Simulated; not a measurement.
Species: phosphorus atom, P (charge 0, quartet).

Property: electron affinity (to the triplet state of charge -1; a negative value means that the extra electron is unbound and the number depends on the basis; each state is the SCF solution reached for its spin), in eV. Valence correlation only, unless marked. Open shells are spin-unrestricted. Spin-orbit coupling is left out. Non-relativistic. Anions need diffuse functions: aug- sets have them; def2-D sets add few. CBS marks a two-point X^-3 extrapolation of the correlation energy; Hartree-Fock from the larger set.

Measured: 0.75 eV (pymatgen's periodic table); it holds spin-orbit and relativistic effects, which these rows lack, and core correlation, which the frozen-core levels lack.

```tsv
level	program	electron affinity (eV)	error against measurement
HF/def2-SVPD	unnamed code	-1.31	-2.06
HF/def2-QZVPPD	unnamed code	-0.46	-1.21
wB97M-V/def2-TZVPD	unnamed code	0.44	-0.31
B2PLYP/def2-TZVPD	unnamed code	0.37	-0.38
MP2/def2-SVPD	unnamed code	-0.87	-1.62
MP2/aug-cc-pV(T+d)Z	unnamed code	0.47	-0.28
MP2/aug-cc-pVTZ	unnamed code	0.47	-0.28
MP2/def2-TZVPPD	unnamed code	0.08	-0.67
MP2/aug-cc-pV(Q+d)Z	unnamed code	0.54	-0.21
MP2/def2-QZVPPD	unnamed code	0.35	-0.40
SCS-MP2/aug-cc-pV(D+d)Z	unnamed code	0.30	-0.45
SCS-MP2/def2-TZVPPD	unnamed code	0.15	-0.60
CCSD/aug-cc-pVDZ	unnamed code	0.31	-0.44
CCSD(T)/aug-cc-pVQZ	unnamed code	0.69	-0.06
CCSD(T)/CBS(aug-cc-pV(T+d)Z,aug-cc-pV(Q+d)Z)	unnamed code	0.74	-0.01
```

The program is a first-principles code.
